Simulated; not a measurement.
A nudged elastic band was laid between two geometries of FH + H6Si2 (10 atoms, charge 0, multiplicity 1).

Computed with an electronic-structure code, RKS PBE-D4/6-31G*.

```json
{
  "movable images": "7",
  "climbing image": "yes",
  "spring": "5.0 eV/Å²",
  "optimiser": "quadratic models (default)",
  "start path": "through a guess of the saddle point",
  "force threshold": "0.05 eV/Å",
  "iteration limit": "60",
  "end points": "relaxed"
}
```

First end point:

```xyz
10
Properties=species:S:1:pos:R:3
Si 0.265 -0.062 0.091
Si 0.213 -0.003 2.444
H -0.805 -0.975 2.976
H 1.541 -0.410 3.019
H -0.124 1.362 2.961
H 1.628 -0.462 -0.401
H -0.079 1.266 -0.508
H -0.705 -1.085 -0.433
F -2.499 0.653 1.194
H -2.612 -0.284 1.247
```

Last end point:

```xyz
10
Properties=species:S:1:pos:R:3
Si -0.412 0.421 -0.718
Si -0.198 -0.426 3.248
H -0.296 -0.880 4.673
H 0.704 -1.352 2.491
H 0.364 0.962 3.200
H -0.108 1.361 0.407
H 0.556 0.647 -1.841
H -0.304 -0.992 -0.235
F -1.921 0.695 -1.259
H -1.560 -0.436 2.623
```

Problem. What changes between the two ends?

Solution. Bonds broken: Si1–Si2, F9–H10. Bonds formed: Si1–F9, Si2–H10. FH + H6Si2 becomes FH3Si + H4Si.

Problem. What energy profile does the band end with?

Solution. The run converged. The highest image is number 3 of 0 to 8, 30.6 kcal/mol above the first end and 57.4 kcal/mol above the last; the last end lies 26.8 kcal/mol below the first. Neighbouring images differ by up to 1.8 eV, so the band resolves the path poorly. A vibrational analysis at the climbing image gives one clearly imaginary mode, 907i cm⁻¹: a first-order saddle point. The orbitals stay closed-shell, which can raise the energy where a bond breaks towards radicals; this wasn't checked here.

| image | path coordinate (Å) | energy (kcal/mol) | Si1–Si2 (Å) | F9–H10 (Å) | Si1–F9 (Å) |
| --- | --- | --- | --- | --- | --- |
| 0 | 0.00 | 0.0 | 2.35 | 0.95 | 3.06 |
| 1 | 1.17 | 0.7 | 2.35 | 0.95 | 3.10 |
| 2 | 2.34 | 6.5 | 2.37 | 0.95 | 2.70 |
| 3 | 3.51 | 30.6 | 2.60 | 1.17 | 1.96 |
| 4 | 4.50 | -9.9 | 3.15 | 1.80 | 1.65 |
| 5 | 5.49 | -25.0 | 3.69 | 2.31 | 1.63 |
| 6 | 6.48 | -26.4 | 4.10 | 2.79 | 1.62 |
| 7 | 7.47 | -26.6 | 4.01 | 3.32 | 1.63 |
| 8 | 8.45 | -26.8 | 4.06 | 4.06 | 1.63 |

Problem. What is the geometry of the highest image?

Solution. 
```xyz
10
Properties=species:S:1:pos:R:3
Si -0.273 0.055 0.014
Si -0.067 -0.043 2.607
H -1.039 -0.301 3.732
H 0.938 -1.154 2.601
H 0.607 1.268 2.874
H 1.184 0.346 0.330
H -0.581 1.131 -0.980
H -0.273 -1.339 -0.521
F -2.172 0.070 0.491
H -1.501 -0.033 1.441
```

Run time: 4 min on 1 thread of Arm Neoverse V2 (shared host), peak memory 0.12 GiB.
